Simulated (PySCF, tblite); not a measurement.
# C₂H₄O: changes of charge

Wanted: changes of charge for C₂H₄O (`C1CO1`).

Computed with tblite 0.8.0 and PySCF 2.14.0 and routines of our own; the level stands in each step. Atoms count from 0.

## (1) The starting structure

7 atoms, charge 0, multiplicity 1; geometry from: start built from the parent or by distance geometry.

## (2) Geometry optimisation with GFN2-xTB

Job settings and geometry (Å):

```
{"job": {"kind": "relax", "xc": "GFN2-xTB", "basis": "xTB"}, "charge": 0, "multiplicity": 1}
C      0.769400    -0.000600     0.036200
C     -0.771000    -0.004700     0.022800
O      0.012700    -0.066100     1.200800
H      1.181800     0.985000    -0.297000
H      1.267000    -0.876300    -0.348000
H     -1.217100    -0.941100    -0.355600
H     -1.236200     0.913600    -0.313300
```

Started as:

```console
$ OMP_NUM_THREADS=1 python redox_run.py task.json out
```

This one command runs all jobs of the session in turn.

Log:

```text
step      E/eV     max force
  0    -281.26699    2.562
  1    -281.41248    1.204
  2    -281.47747    0.809
  3    -281.50608    0.410
  4    -281.52346    0.420
  5    -281.53581    0.362
  6    -281.54084    0.194
  7    -281.54232    0.123
  8    -281.54325    0.108
  9    -281.54401    0.097
 10    -281.54451    0.056
 11    -281.54465    0.026
 12    -281.54468    0.018
 13    -281.54471    0.019
 14    -281.54475    0.017
 15    -281.54478    0.014
 16    -281.54479    0.013
 17    -281.54481    0.011
 18    -281.54482    0.008
```

The steps of the relaxation:

| step | energy from step 0 (eV) | largest force (eV/Å) |
| --- | --- | --- |
| 0 | 0.0000 | 2.5622 |
| 1 | -0.1455 | 1.2038 |
| 2 | -0.2105 | 0.8094 |
| 3 | -0.2391 | 0.4102 |
| 4 | -0.2565 | 0.4204 |
| 5 | -0.2688 | 0.3617 |
| 6 | -0.2738 | 0.1943 |
| 7 | -0.2753 | 0.1226 |
| 8 | -0.2763 | 0.1085 |
| 9 | -0.2770 | 0.0970 |
| 10 | -0.2775 | 0.0564 |
| 11 | -0.2777 | 0.0264 |
| 12 | -0.2777 | 0.0182 |
| 13 | -0.2777 | 0.0188 |
| 14 | -0.2778 | 0.0170 |
| 15 | -0.2778 | 0.0137 |
| 16 | -0.2778 | 0.0132 |
| 17 | -0.2778 | 0.0114 |
| 18 | -0.2778 | 0.0081 |

Close pairs (by a distance rule), those that changed most:

| bond | before (Å) | after (Å) | change (Å) |
| --- | --- | --- | --- |
| C0–C1 | 1.540 | 1.462 | -0.079 |
| C0–H3 | 1.119 | 1.084 | -0.035 |
| C1–O2 | 1.416 | 1.395 | -0.021 |
| C1–H5 | 1.104 | 1.084 | -0.020 |
| C0–H4 | 1.078 | 1.084 | +0.006 |
| C0–O2 | 1.390 | 1.395 | +0.004 |
| C1–H6 | 1.083 | 1.084 | +0.001 |

The final coordinates are the input of the step that follows.

## (3) Vibrational analysis with GFN2-xTB

Job settings and geometry (Å):

```
{"job": {"kind": "ir", "xc": "GFN2-xTB", "basis": "xTB"}, "charge": 0, "multiplicity": 1}
C      0.731681     0.021194    -0.045763
C     -0.729563    -0.015721    -0.050016
O     -0.001483    -0.039430     1.139336
H      1.241869     0.958383    -0.238063
H      1.288665    -0.872840    -0.303356
H     -1.239313    -0.936446    -0.310929
H     -1.285188     0.894669    -0.245365
```

Log:

```text
mode    cm-1     km/mol
  1     816.0      0.03
  2     974.5      6.50
  3    1012.8     44.80
  4    1023.6      0.00
  5    1089.6      0.69
  6    1100.8      1.17
  7    1124.0      0.00
  8    1139.3     14.29
  9    1335.2     16.73
 10    1439.5      0.46
 11    1501.7     15.95
 12    3025.8      0.19
 13    3030.2     19.96
 14    3036.1     28.75
 15    3047.8     66.98
ZPE 147.720  H(298)-E 158.421  G(298)-E 86.304 kJ/mol  S 241.88 J/(mol K)
```

Which atoms move in the most intense modes:

| cm⁻¹ | km/mol | atoms |
| --- | --- | --- |
| 974 | 6.5 | C0 34 %, C1 34 %, O2 24 % |
| 1013 | 44.8 | O2 37 %, C1 17 %, C0 17 % |
| 1139 | 14.3 | H4 19 %, H6 19 %, H5 19 %, H3 19 % |
| 1335 | 16.7 | C1 17 %, C0 17 %, O2 17 %, H6 12 % |
| 1502 | 15.9 | C1 21 %, C0 21 %, H6 13 %, H4 13 % |
| 3030 | 20.0 | H3 29 %, H5 28 %, H4 22 %, H6 18 % |
| 3036 | 28.8 | H6 29 %, H4 23 %, H5 23 %, H3 23 % |
| 3048 | 67.0 | H3 24 %, H5 23 %, H6 22 %, H4 20 % |

## (4) Optimising the geometry at PBE0-D3(BJ)/def2-SVP

The job, as its differences from that of step 3:

```diff
@@ -1,2 +1,2 @@
-{"job": {"kind": "ir", "xc": "GFN2-xTB", "basis": "xTB"}, "charge": 0, "multiplicity": 1}
+{"job": {"xc": "PBE0", "basis": "def2-SVP", "d3": "d3bj", "grid": 1, "kind": "geom"}, "charge": 0, "multiplicity": 1}
 C      0.731681     0.021194    -0.045763
```

Log:

```text
step   0  E = -153.49886754  max force = 0.014225
step   1  E = -153.49956098  max force = 0.001539
step   2  E = -153.49956832  max force = 0.000098
optimisation converged
```

Wall time 2.8 s (1 thread of Arm Neoverse V1, shared host).

The steps of the relaxation:

| step | energy from step 0 (eV) | largest force component (eV/Å) |
| --- | --- | --- |
| 0 | 0.0000 | 0.7315 |
| 1 | -0.0189 | 0.0791 |
| 2 | -0.0191 | 0.0050 |

Distances of close pairs at the start and the end, largest changes first:

| bond | before (Å) | after (Å) | change (Å) |
| --- | --- | --- | --- |
| C0–H3 | 1.084 | 1.098 | +0.014 |
| C1–H6 | 1.084 | 1.098 | +0.014 |
| C1–H5 | 1.084 | 1.098 | +0.014 |
| C0–H4 | 1.084 | 1.098 | +0.014 |
| C1–O2 | 1.395 | 1.407 | +0.012 |
| C0–O2 | 1.395 | 1.407 | +0.012 |
| C0–C1 | 1.462 | 1.463 | +0.001 |

The final coordinates are the input of the step that follows.

| at the end point | value |
| --- | --- |
| point group (found at 0.08 Å tolerance) | C2v |
| rotational constants (GHz, main isotopes) | 26.346, 22.128, 14.396 |
| dipole moment (D) | 1.87 |

## (5) Harmonic vibrations (C2H4O): PBE0-D3(BJ)/def2-SVP

Job settings and geometry (Å):

```
{"job": {"xc": "PBE0", "basis": "def2-SVP", "d3": "d3bj", "grid": 2, "kind": "hessian"}, "charge": 0, "multiplicity": 1}
C      0.732445     0.022181    -0.045029
C     -0.729645    -0.015831    -0.047909
O      0.000497    -0.052643     1.154260
H      1.251037     0.971924    -0.232538
H      1.299797    -0.877767    -0.317275
H     -1.248446    -0.943965    -0.322372
H     -1.296084     0.905737    -0.237590
```

Log:

```text
coarse grid: 5744 points
cycle   1  E = -153.4193706103  dE =  3.913e-01  |g| = 5.114e-01  |ddm| = 2.560e+00
cycle   2  E = -153.3338227403  dE =  8.555e-02  |g| = 8.447e-01  |ddm| = 1.133e+00
cycle   3  E = -153.4715368057  dE = -1.377e-01  |g| = 4.302e-02  |ddm| = 7.126e-01
cycle   4  E = -153.4718816786  dE = -3.449e-04  |g| = 1.627e-02  |ddm| = 4.403e-02
cycle   5  E = -153.4719455286  dE = -6.385e-05  |g| = 4.516e-03  |ddm| = 1.849e-02
cycle   6  E = -153.4719499759  dE = -4.447e-06  |g| = 1.308e-04  |ddm| = 3.779e-03
final grid: 55112 points
cycle   7  E = -153.4995980101  dE = -6.415e-06  |g| = 8.814e-03  |ddm| = 1.557e-02
cycle   8  E = -153.4995766000  dE =  2.141e-05  |g| = 1.384e-02  |ddm| = 1.465e-02
cycle   9  E = -153.4996132705  dE = -3.667e-05  |g| = 9.857e-04  |ddm| = 9.404e-03
cycle  10  E = -153.4996134983  dE = -2.278e-07  |g| = 5.911e-05  |ddm| = 9.775e-04
cycle  11  E = -153.4996134990  dE = -7.853e-10  |g| = 1.145e-05  |ddm| = 6.519e-05
cycle  12  E = -153.4996134991  dE = -3.106e-11  |g| = 1.684e-06  |ddm| = 1.352e-05
converged SCF energy = -153.4996134991

mode    cm-1
  1     816.2
  2     931.0
  3     937.5
  4    1046.5
  5    1143.1
  6    1160.8
  7    1168.1
  8    1176.2
  9    1339.3
 10    1483.4
 11    1547.5
 12    3094.8
 13    3105.7
 14    3191.8
 15    3202.6
ZPE 151.595  H(298)-E 162.289  G(298)-E 90.120 kJ/mol  S 242.06 J/(mol K)
```

Wall time 20 s (1 thread of Arm Neoverse V1, shared host); peak memory 0.88 GiB.

Zero-point energy 151.59 kJ/mol (xTB gave 147.72).

## (6) Single point (C2H4O): wB97X-D3(BJ)/ma-def2-TZVP

Geometry: PBE0-D3(BJ)/def2-SVP.

The job, as its differences from that of step 5:

```diff
@@ -1,2 +1,2 @@
-{"job": {"xc": "PBE0", "basis": "def2-SVP", "d3": "d3bj", "grid": 2, "kind": "hessian"}, "charge": 0, "multiplicity": 1}
+{"job": {"kind": "sp", "xc": "wB97X", "basis": "ma-def2-TZVP", "d3": "d3bj", "grid": 2}, "charge": 0, "multiplicity": 1}
 C      0.732445     0.022181    -0.045029
```

Log:

```text
coarse grid: 5744 points
cycle   1  E = -153.8400101275  dE =  5.159e-01  |g| = 5.878e-01  |ddm| = 1.747e+00
cycle   2  E = -153.8191170834  dE =  2.089e-02  |g| = 7.253e-01  |ddm| = 7.063e-01
cycle   3  E = -153.9079753281  dE = -8.886e-02  |g| = 3.574e-02  |ddm| = 3.457e-01
cycle   4  E = -153.9082014644  dE = -2.261e-04  |g| = 1.128e-02  |ddm| = 2.947e-02
cycle   5  E = -153.9082309641  dE = -2.950e-05  |g| = 3.778e-03  |ddm| = 1.096e-02
cycle   6  E = -153.9082344977  dE = -3.534e-06  |g| = 4.106e-04  |ddm| = 3.119e-03
final grid: 55112 points
cycle   7  E = -153.9046476996  dE = -2.625e-05  |g| = 5.004e-03  |ddm| = 2.387e-02
cycle   8  E = -153.9046462448  dE =  1.455e-06  |g| = 5.828e-03  |ddm| = 4.452e-03
cycle   9  E = -153.9046516800  dE = -5.435e-06  |g| = 2.838e-04  |ddm| = 2.598e-03
cycle  10  E = -153.9046516961  dE = -1.610e-08  |g| = 1.218e-04  |ddm| = 2.776e-04
cycle  11  E = -153.9046516996  dE = -3.483e-09  |g| = 1.830e-05  |ddm| = 1.027e-04
converged SCF energy = -153.9046516996
```

It took 2.2 s on 1 thread of Arm Neoverse V1, shared host.

## (7) Single point (C₂H₄O+ (doublet)): wB97X-D3(BJ)/ma-def2-TZVP

Geometry: PBE0-D3(BJ)/def2-SVP, that of another charge or spin state.

The job, as its differences from that of step 6:

```diff
@@ -1,2 +1,2 @@
-{"job": {"kind": "sp", "xc": "wB97X", "basis": "ma-def2-TZVP", "d3": "d3bj", "grid": 2}, "charge": 0, "multiplicity": 1}
+{"job": {"kind": "sp", "xc": "wB97X", "basis": "ma-def2-TZVP", "d3": "d3bj", "grid": 2}, "charge": 1, "multiplicity": 2}
 C      0.732445     0.022181    -0.045029
```

Log:

```text
final grid: 55112 points
cycle   1  E = -153.4116740886  dE =  8.264e-03  |g| = 5.417e-01  |ddm| = 4.826e-01
cycle   2  E = -153.3708089793  dE =  4.087e-02  |g| = 6.266e-01  |ddm| = 4.723e-01
cycle   3  E = -153.5096655837  dE = -1.389e-01  |g| = 3.245e-02  |ddm| = 2.799e-01
cycle   4  E = -153.5104480523  dE = -7.825e-04  |g| = 1.625e-02  |ddm| = 2.745e-02
cycle   5  E = -153.5107233387  dE = -2.753e-04  |g| = 5.928e-03  |ddm| = 1.449e-02
cycle   6  E = -153.5108059364  dE = -8.260e-05  |g| = 9.163e-04  |ddm| = 1.199e-02
cycle   7  E = -153.5108078358  dE = -1.899e-06  |g| = 2.332e-04  |ddm| = 1.676e-03
cycle   8  E = -153.5108079142  dE = -7.837e-08  |g| = 5.540e-05  |ddm| = 3.899e-04
cycle   9  E = -153.5108079195  dE = -5.382e-09  |g| = 1.821e-05  |ddm| = 1.134e-04
converged SCF energy = -153.5108079195
```

Run time: 4.3 s. Hardware: 1 thread of Arm Neoverse V1, shared host.

## (8) Geometry optimisation with GFN2-xTB

This step treats C2H4O+ (doublet), labelled `C1C[O+]1` (the label fixes atoms and charge, not where charge and spin sit).

Job settings and geometry (Å):

```
{"job": {"kind": "relax", "xc": "GFN2-xTB", "basis": "xTB"}, "charge": 1, "multiplicity": 2}
C      0.748700     0.016100    -0.050300
C     -0.740400    -0.007200    -0.070900
O      0.017900    -0.060300     1.157500
H      1.248500     0.986500    -0.253100
H      1.296600    -0.881600    -0.305900
H     -1.259400    -0.945700    -0.331200
H     -1.295700     0.911600    -0.248600
```

Log:

```text
step      E/eV     max force
  0    -265.89647    3.614
  1    -266.04964    1.369
  2    -266.07859    0.363
  3    -266.08826    0.320
  4    -266.10550    0.431
  5    -266.11532    0.331
  6    -266.11995    0.159
  7    -266.12100    0.076
  8    -266.12119    0.036
  9    -266.12124    0.022
 10    -266.12128    0.018
 11    -266.12131    0.018
 12    -266.12132    0.010
 13    -266.12133    0.009
```

Step by step:

| step | energy from step 0 (eV) | largest force (eV/Å) |
| --- | --- | --- |
| 0 | 0.0000 | 3.6139 |
| 1 | -0.1532 | 1.3688 |
| 2 | -0.1821 | 0.3628 |
| 3 | -0.1918 | 0.3197 |
| 4 | -0.2090 | 0.4307 |
| 5 | -0.2188 | 0.3309 |
| 6 | -0.2235 | 0.1589 |
| 7 | -0.2245 | 0.0763 |
| 8 | -0.2247 | 0.0355 |
| 9 | -0.2248 | 0.0215 |
| 10 | -0.2248 | 0.0179 |
| 11 | -0.2248 | 0.0182 |
| 12 | -0.2249 | 0.0102 |
| 13 | -0.2249 | 0.0093 |

Close pairs (by a distance rule), those that changed most:

| bond | before (Å) | after (Å) | change (Å) |
| --- | --- | --- | --- |
| C1–O2 | 1.445 | 1.359 | -0.086 |
| C0–O2 | 1.414 | 1.359 | -0.055 |
| C0–H4 | 1.082 | 1.099 | +0.017 |
| C0–H3 | 1.110 | 1.099 | -0.011 |
| C1–H6 | 1.088 | 1.099 | +0.011 |
| C1–H5 | 1.104 | 1.099 | -0.005 |
| C0–C1 | 1.489 | 1.487 | -0.002 |

The end geometry stands in the next job.

## (9) Infrared spectrum with GFN2-xTB

Job settings and geometry (Å):

```
{"job": {"kind": "ir", "xc": "GFN2-xTB", "basis": "xTB"}, "charge": 1, "multiplicity": 2}
C      0.745770     0.022431    -0.059378
C     -0.740802    -0.014678    -0.062741
O      0.000924    -0.047641     1.074980
H      1.309477     0.951195    -0.225766
H      1.363108    -0.855619    -0.295582
H     -1.312931    -0.921276    -0.304139
H     -1.349279     0.885033    -0.229983
```

Log:

```text
mode    cm-1     km/mol
  1     395.8     61.82
  2     862.7      1.29
  3     923.3    484.91
  4     946.0      3.87
  5     968.0     68.01
  6    1023.0      2.35
  7    1029.7      0.03
  8    1071.7     72.80
  9    1272.5    327.44
 10    1293.2     33.18
 11    1456.0      2.19
 12    2852.3      7.70
 13    2860.7    552.68
 14    2864.4    245.22
 15    2907.3      7.77
ZPE 135.935  H(298)-E 147.522  G(298)-E 72.431 kJ/mol  S 251.86 J/(mol K)
```

The strongest bands and the atoms that carry them (share of the mass-weighted mode):

| cm⁻¹ | km/mol | atoms |
| --- | --- | --- |
| 396 | 61.8 | H6 24 %, H3 24 %, H5 23 %, H4 23 % |
| 923 | 484.9 | O2 33 %, C1 28 %, C0 27 % |
| 968 | 68.0 | O2 24 %, H6 14 %, H3 14 %, H5 14 % |
| 1072 | 72.8 | C0 24 %, C1 24 %, H4 12 %, H5 12 % |
| 1272 | 327.4 | H6 24 %, H5 24 %, H3 23 %, H4 23 % |
| 1293 | 33.2 | H3 20 %, H4 20 %, H6 20 %, H5 19 % |
| 2861 | 552.7 | H4 30 %, H5 28 %, H3 20 %, H6 18 % |
| 2864 | 245.2 | H6 27 %, H5 24 %, H3 21 %, H4 19 % |

[end of part 1 of 2]
